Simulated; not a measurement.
Species: C4H6, charge 0, singlet. C4H6 (cyclobutene, SMILES C1C=CC1).
B3LYP-D3(BJ)/def2-TZVP minimum from the program:
```
C
H 1 1.0921
H 1 1.0921 2 108.70
C 1 1.5154 2 115.86 3 -132.52
C 4 1.3350 1 94.44 2 -115.44
H 5 1.0824 4 133.44 1 -180.00
H 4 1.0824 5 133.44 6 0.00
C 5 1.5154 6 132.12 4 -180.00
H 8 1.0921 5 115.86 6 -64.56
H 8 1.0921 9 108.70 5 -132.52
```

Property: atomisation energy (electronic, to ground-state atoms), in kJ/mol. Radicals and triplets start from unrestricted determinants; spin-orbit coupling is neglected. CBS(X,Y): correlation extrapolated as X^-3, Hartree-Fock from the larger set (Q,5: extrapolated as (X+1)exp(-9√X)). A bracket is a step between two methods taken in the basis named. The functionals are non-relativistic, so their misses hold any scalar relativity. 'core' is core correlation in cc-pwCVTZ, 'X2C' scalar relativity in cc-pVTZ-DK, both at CCSD(T). Where a partner has so few electrons that a lower coupled-cluster level is exact, that level stands in.

CCSD(T)/CBS(cc-pVQZ,cc-pV5Z) + [CCSDT(Q) - CCSD(T)]/cc-pVDZ + core + X2C gives 4191.2 kJ/mol.

**Question.** What does PBE/def2-TZVPD give here, and how do the other levels compare?

**Answer.** PBE gives 4282.1 kJ/mol, 90.9 kJ/mol above it. Differences of the others: r2SCAN/def2-TZVPD -2.9; B3LYP/def2-TZVPD -35.2; PBE0/def2-TZVPD 29.2; wB97M-V/def2-TZVPD 0.9; CCSD(T)/CBS(cc-pVQZ,cc-pV5Z) + core + X2C -2.2 kJ/mol. Nearer than PBE: r2SCAN/def2-TZVPD, B3LYP/def2-TZVPD, PBE0/def2-TZVPD, wB97M-V/def2-TZVPD, CCSD(T)/CBS(cc-pVQZ,cc-pV5Z) + core + X2C.
